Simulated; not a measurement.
## One elementary step

Start structure (C2H7Al, singlet), relaxed at PBE0-D4/def2-TZVP:

```tsv
atom	x (Å)	y (Å)	z (Å)
Al1	-1.6326	0.1414	0.4205
C2	0.3146	0.3492	0.4344
C3	1.0950	-0.3734	-0.6621
H4	0.9334	-1.4542	-0.6272
H5	-2.3546	-0.7370	-0.6941
H6	-2.5128	0.8592	1.5357
H7	0.5255	1.4275	0.4073
H8	0.6686	0.0364	1.4266
H9	2.1734	-0.2051	-0.5823
H10	0.7895	-0.0439	-1.6588
```

The step: C₂H₇Al ([CH3][CH2][AlH2]) → C₂H₄ (C=C) + AlH₃; bonds formed: Al1–H4; bonds broken: Al1–C2, C3–H4. Basis: def2-TZVPP and def2-QZVPP; cores frozen in the correlated methods. Extrapolation: Hartree–Fock as exp(−7.88 √X), correlation as X^−2.97. Energies below are by CCSD(T) at an estimated basis limit (MP2 extrapolated from triple and quadruple zeta, plus CCSD(T) − MP2 in triple zeta).

What are the electronic barrier and the energy of the step, from the start structure to the end structure? (To be estimated.)

Computed: Barrier 134.1 kJ/mol; step energy 84.4 kJ/mol (uphill); reverse barrier, their difference, 49.6 kJ/mol. Barrier and step energy count from the start structure, the reverse barrier from the end structure.

The saddle point: One imaginary mode of 682i cm⁻¹.
```tsv
pair	start (Å)	saddle (Å)	end (Å)
Al1–H4	3.20	1.66	1.60
Al1–C2	1.96	2.15	2.49
C3–H4	1.09	1.76	2.79
```

Zero-point energy (harmonic, PBE0-D4): ZPE is 202.1 kJ/mol at the start and 192.9 kJ/mol at the saddle, so the barrier goes from 134.1 to 124.9 kJ/mol.

No T1 diagnostic of these runs exceeds 0.016.

Such eliminations are a main way in which metal alkyl precursors decompose in metal-organic vapour deposition.

Labels in which every atom is bracketed show which atoms are joined, not bond orders.

For scale, one of the runs: CCSD(T)/def2-TZVPP, 202 basis functions, launched by `dft run in.yaml --threads 2 --pin off --events-out ev --progress --plain --max-ram 4352MiB`. Time: 39 s of wall clock on 2 CPU threads of an AMD EPYC 7R13; the host was shared. Peak host memory: 2.5 GiB.
